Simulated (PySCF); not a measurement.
# U-wB97X-V/STO-3G run of SiH2F (SMILES F[SiH2])

What is the energy change on altering one bond length of SiH2F at U-wB97X-V/STO-3G? 

Program for the calculation: PySCF 2.14.0.

8 further runs of the same task are left out: 8 set aside as unsound or not needed.

**1. The system as given**

SiH2F: 4 atoms, total charge 0, spin state doublet. SMILES: `F[SiH2]`. Geometry: relaxed at GFN2-xTB.

Bond lengths: F1–Si2 1.621 Å, Si2–H3 1.448 Å, Si2–H4 1.448 Å. Angles: F1–Si2–H3 104.7°, F1–Si2–H4 104.7°, H3–Si2–H4 120.2°.

**2. A single-point energy at U-wB97X-V/STO-3G**

Contents of start.xyz:

```xyz
4

F      1.205590     0.647540    -0.425510
Si    -0.122150    -0.264920    -0.246870
H     -1.219930     0.678520    -0.261640
H      0.136490    -1.061140     0.934020
```

Contents of run.py:

```python
# F[SiH2]
from pyscf import gto, dft

system = gto.M(
    atom='start.xyz',
    charge=0,
    spin=1,
    max_memory=1860,
    basis='sto-3g',
    verbose=4,
)

calc0 = dft.UKS(system, xc='wb97x-v')
calc0.nlcgrids.level = 1
calc0.grids.level = 5
calc0.conv_tol = 1e-10
calc0.kernel()
if not calc0.converged:
    calc0 = calc0.newton().run(calc0.mo_coeff, calc0.mo_occ)

energy = calc0.e_tot
print('E(%s) = %.9f' % ('WB97X-V', energy))
```

Command:

```console
$ OMP_NUM_THREADS=1 python run.py
```

What it wrote:

```text
PySCF version 2.14.0

[INPUT] num. atoms = 4
[INPUT] num. electrons = 25
[INPUT] charge = 0
[INPUT] spin (= nelec alpha-beta = 2S) = 1
[INPUT] symmetry False subgroup None
[INPUT] Mole.unit = angstrom
[INPUT] Symbol           X                Y                Z      unit          X                Y                Z       unit  Magmom
[INPUT]  1 F      1.205590000000   0.647540000000  -0.425510000000 AA    2.278234918514   1.223673254701  -0.804097363264 Bohr   0.0
[INPUT]  2 Si    -0.122150000000  -0.264920000000  -0.246870000000 AA   -0.230830046116  -0.500626244920  -0.466516688371 Bohr   0.0
[INPUT]  3 H     -1.219930000000   0.678520000000  -0.261640000000 AA   -2.305333591141   1.282216970040  -0.494427943231 Bohr   0.0
[INPUT]  4 H      0.136490000000  -1.061140000000   0.934020000000 AA    0.257928718742  -2.005263979821   1.765041994866 Bohr   0.0

[... 52 lines left out ...]
WARN: HOMO -0.0864868756234773 >= LUMO -0.0864868756234768
[... 42 lines left out ...]
converged SCF energy = -385.589365457264  <S^2> = 0.75074552  2S+1 = 2.0007454
E(WB97X-V) = -385.589365457
```

Run time: 13 s. Hardware: 1 thread of Arm Neoverse V2, shared host; peak memory 0.19 GiB.

**3. The distorted shape**

Contents of geometry.xyz:

```xyz
4

F      2.522909    -0.484573    -0.407786
Si     1.195169    -1.397033    -0.229146
H     -1.219930     0.678520    -0.261640
H      1.453809    -2.193253     0.951744
```

Contents of calc.py:

```python
from pyscf import gto, dft

molecule = gto.Mole()
molecule.atom = 'geometry.xyz'
molecule.verbose = 3
molecule.max_memory = 1860
molecule.spin = 1
molecule.basis = 'sto-3g'
molecule.build()

mf = dft.UKS(molecule)
mf.xc = 'wb97x-v'
mf.conv_tol = 1e-10
mf.nlcgrids.level = 1
mf.grids.level = 5
mf.kernel()
if not mf.converged:
    mf = mf.newton().run(mf.mo_coeff, mf.mo_occ)

e_tot = mf.e_tot
print(f'total energy: {e_tot:.8f} hartree')
```

Command:

```console
$ OMP_NUM_THREADS=1 python calc.py
```

What it wrote:

```text
WARN: HOMO -0.160515737419664 >= LUMO -0.160515737419663

converged SCF energy = -385.457953768681  <S^2> = 0.75174138  2S+1 = 2.0017406
total energy: -385.45795377 hartree
```

It took 16 s on 1 thread of Arm Neoverse V2, shared host; peak memory 0.19 GiB.

**4. Results**

Level: U-wB97X-V/STO-3G.

| quantity | value |
| --- | --- |
| first shape: total energy | -385.58937 Eh |
| first shape: dipole moment | 0.75 D |
| first shape: HOMO energy (highest over α and β) | -4.85 eV |
| first shape: LUMO energy (lowest over α and β) | 3.93 eV |
| first shape: ⟨S²⟩ | 0.751 |
| distorted shape: total energy | -385.45795 Eh |
| distorted shape: dipole moment | 0.28 D |
| distorted shape: HOMO energy (highest over α and β) | -5.09 eV |
| distorted shape: LUMO energy (lowest over α and β) | 4.62 eV |
| distorted shape: ⟨S²⟩ | 0.752 |
| energy change with the Si2–H3 bond stretched from 1.448 to 3.185 Å | 3.576 eV |

**Reading.** With the Si2–H3 bond stretched from 1.448 to 3.185 Å the energy rises by 3.58 eV (345 kJ/mol). The first shape isn't relaxed at this level, so the change isn't measured from a minimum. The minimal basis adds a large error of its own. Mulliken charges (first shape) run from -0.22 on F1 to +0.51 on Si2; they depend strongly on the basis. Mulliken charges (distorted shape) run from -0.22 on F1 to +0.43 on Si2; they depend strongly on the basis.
